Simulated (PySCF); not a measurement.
One of the candidates below gave these computed data.

All candidates are C2H2ClF.

| technique | computed result |
| --- | --- |
| UV, first state | lowest singlet excitation: 6.79 eV (183 nm, f = 0.000) [TDDFT CAM-B3LYP/def2-SVPD] |
| Dipole | 1.41 D [CAM-B3LYP/def2-SVPD] |
| Polarisability | 40.6 au [CAM-B3LYP/def2-SVPD] |
| 1H NMR | chemical shifts (computed TMS as zero) by class: 4.98 (1 H), 4.71 (1 H) ppm [GIAO PBE0/pcSseg-1] |
| NMR, other nuclei | isotropic shieldings of nuclei other than C and H, by class: 235 (1 F), 675 (1 Cl) ppm [GIAO PBE0/pcSseg-1] |
| XPS | Cl2p3/2 207.1, C1s 291.0, C1s 294.8, F1s 694.0, Cl1s 2829.7 eV [ΔSCF SCAN, pcX-2 on the ionised atom, pcseg-1 elsewhere, spin-free X2C, 2p3/2 from a spin–orbit splitting computed afterwards within the 2p shell] |
| Rotational structure | rotational constants A, B, C: 10.715, 5.107, 3.459 GHz [PBE0-D3(BJ)/def2-SVP] |
| 13C NMR | chemical shifts (computed TMS as zero) by class: 164.9 (1 C), 95.7 (1 C) ppm [GIAO PBE0/pcSseg-1] |

The electronic properties come from PySCF, for the isolated species, density fitting. Levels stand in brackets. Geometry: PBE0-D3(BJ)/def2-SVP; no solvent, vibrations or thermal averaging. NMR classes are plain means over equivalent atoms (diastereotopic ones count apart unless rotation or inversion swaps them), as if these changed places fast.

Question: Which candidate is it?
A. `F/C=C/Cl` (trans-1-chloro-2-fluoroethylene)
B. `C=C(F)Cl` (1-chloro-1-fluoroethylene)
C. `F/C=C\Cl` (cis-1-chloro-2-fluoroethylene)

Answer: B. It is `C=C(F)Cl`. Numbering: `[CH2:1]=[C:2]([F:3])[Cl:4]`. Its formula, C2H2ClF, gives 1 degree of unsaturation: 0 rings and 1 π bond in the structure found. 2 carbons fall into 2 classes; from least to most shielded: vinylic C–F carbon [C2] (164.9 ppm), terminal =CH2 carbon [C1] (95.7 ppm). Hydrogen classes from least to most shielded: 1 H on a terminal =CH2 carbon, C1 (4.98 ppm), 1 H on a terminal =CH2 carbon, C1 (4.71 ppm). The other shieldings belong to: 235 ppm, vinyl fluorine [F3]; 675 ppm, vinyl chlorine [Cl4]. The core levels belong to: Cl2p3/2 207.1 eV, vinyl chlorine [Cl4]; C1s 291.0 eV, terminal =CH2 carbon [C1]; C1s 294.8 eV, vinylic C–F carbon [C2]; F1s 694.0 eV, vinyl fluorine [F3]; Cl1s 2829.7 eV, vinyl chlorine [Cl4]. The hole state at 294.8 eV has ⟨S²⟩ = 0.85 against 0.75, so that value is less sure. The optimised geometry has point group Cs and is an asymmetric top.

The others, at the same levels:
- `F/C=C\Cl` fails: its computed 13C shifts are 157.6 (1 C), 113.1 (1 C) ppm, core binding energies are Cl2p3/2 206.7, C1s 292.4, C1s 293.4, F1s 693.7, Cl1s 2829.4 eV and 1H shifts are 6.85 (1 H), 5.35 (1 H) ppm.
- `F/C=C/Cl` fails: its computed core binding energies are Cl2p3/2 206.9, C1s 292.4, C1s 293.4, F1s 693.7, Cl1s 2829.5 eV, lowest singlet excitation is 6.36 eV (195 nm, f = 0.004) (against 6.79 eV) and rotational constant A is 54.624 GHz (against 10.715 GHz).

Run times: 9 timed runs behind this (inputs of 6 atoms) needed 5.2 to 18 s of wall time each (median 9 s), on one thread of Arm Neoverse V1 (where recorded). For example: PBE0/pcSseg-1 NMR shielding (2 runs), 5.2 to 6.4 s each; PBE0-D3(BJ)/def2-SVP geometry optimisation (2 runs), 8.1 to 9 s each; TDDFT CAM-B3LYP/def2-SVPD (2 runs), 8 to 12 s each. Each time covers all that its run computed. Some hosts were shared with other jobs.
